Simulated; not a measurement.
Compare A (`C=C1OCC1=O`) with its isomer B (`C=C1CC(=O)O1`).

Isolated molecules relaxed with PBE0-D4/def2-TZVP; ΔE leaves out vibrations. CCSD(T)/CBS is the MP2 limit (def2-TZVPP, def2-QZVPP) plus CCSD(T) − MP2 in def2-TZVPP, frozen cores. Functionals use def2-TZVPP.

(1) Which isomer does CCSD(T)/CBS put lower? Give the gap. (An estimate is asked.)

(2) Give E(B) − E(A) in kcal/mol with ωB97M-V, LDA (SPW92), PBE0-D4, BLYP-D4, r2SCAN-D4, HF/def2-TZVPP, CCSD(T)/def2-SVP. (Best estimate.)

(3) Does the order hold for the free energy at 298.15 K (harmonic terms from PBE0-D4)? (Estimate.)

Largest T1 diagnostic: 0.015.

Results:

(1) Computed: B, by 19.7 kcal/mol.

(2) The program gave: ωB97M-V -20.5, LDA (SPW92) -21.5, PBE0-D4 -20.2, BLYP-D4 -17.8, r2SCAN-D4 -20.1, HF/def2-TZVPP -19.6, CCSD(T)/def2-SVP -19.9. None reverses the order clearly.

(3) The program gave: Yes: G(B) − G(A) = -19.3 kcal/mol.

Leaving LDA and LC-ωPBE aside and taking each functional with its dispersion term where it has one, the values, not all of them listed here, spread over 3.4 kcal/mol, from PBE-QIDH to BLYP-D4. LDA lies −2.0 kcal/mol from PBE without D4. From PBE to PBE0 (25 % exact exchange), in def2-TZVPP and without D4, E(B) − E(A) moves by −0.8 kcal/mol.

Wall-clock times of runs on species here (10 atoms): BLYP-D4/def2-TZVPP single point (2 runs), 1.2 to 1.9 s each; PBE0-D4/def2-TZVP vibrational analysis (2 runs), 1.9 to 2.5 min each. They ran on 4 threads of Arm Neoverse V1 or Intel Xeon Platinum 8488C. The hosts were shared, so the times are rough. The program was a development build.
